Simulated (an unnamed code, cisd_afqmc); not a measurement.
Barrier from CH2O (formaldehyde, SMILES C=O) + H (doublet) to the saddle point below; geometries are wB97X-D3(BJ)/def2-SVP stationary points, and the saddle point found need not be the lowest.
```xyz
5

H      0.8222     0.3776     1.1044
H      1.2898     0.9689     1.9013
C      0.2705    -0.2770     0.1834
O     -0.5455     0.2068    -0.5278
H      0.6292    -1.3383     0.1156
```
Charge 0, spin multiplicity 2.

Total energies in hartree (unnamed code, AFQMC by cisd_afqmc). Open shells are spin-unrestricted; no spin-orbit coupling. Cores are frozen in correlated methods. No relativity. AFQMC is phaseless with a CISD trial state; ± is one standard error, without the phaseless bias. Outlying blocks are dropped, and bars are widened where a walk drifts. Over all cases where full CI ran beside it in this data, AFQMC minus full CI had a median of +0.1 mEh and passed +0.4 mEh in a tenth of the cases. Where a partner has so few electrons that a lower coupled-cluster level is exact, that level stands in. The UHF reference of CH3O (saddle point or complex, doublet) is spin-contaminated (<S^2> up to 0.04 over the pure value in the sets run).

| species | HF/cc-pVTZ | CCSD(T)/cc-pVTZ | HF/cc-pVQZ | CCSD(T)/cc-pVQZ | AFQMC/CISD/cc-pVTZ |
|---|---|---|---|---|---|
| 1: CH2O (SMILES C=O) | -113.91139 | -114.33349 | -113.92038 | -114.36864 | -114.33431 ± 0.00026 |
| 2: H (doublet) | -0.49981 | -0.49981 | -0.49995 | -0.49995 | -0.49981 |
| 3: CH3O (complex or saddle point, doublet) | -114.38376 | -114.82178 | -114.39287 | -114.85723 | -114.82341 ± 0.00032 |

Work out the barrier height (electronic, no zero-point energy) in kJ/mol: take Hartree-Fock from cc-pVQZ, extrapolate the CCSD(T) correlation energy as X^-3 (X = 3, 4), and add AFQMC/CISD - CCSD(T) in cc-pVTZ. 1 hartree = 2625.5 kJ/mol.


Species 1: correlation (64·(-0.44826) - 27·(-0.42210))/37 = -0.46735; step -0.00082; E1 = -113.92038 + (-0.46735) + (-0.00082) = -114.38855
Species 2: correlation (64·(0.00000) - 27·(0.00000))/37 = 0.00000; step +0.00000; E2 = -0.49995 + (0.00000) + (+0.00000) = -0.49995
Species 3: correlation (64·(-0.46436) - 27·(-0.43802))/37 = -0.48358; step -0.00163; E3 = -114.39287 + (-0.48358) + (-0.00163) = -114.87808
-1·E1 -1·E2 +1·E3 = 0.01042 hartree = 27.4 ± 1.1 kJ/mol. The bar is the root of the summed squares.
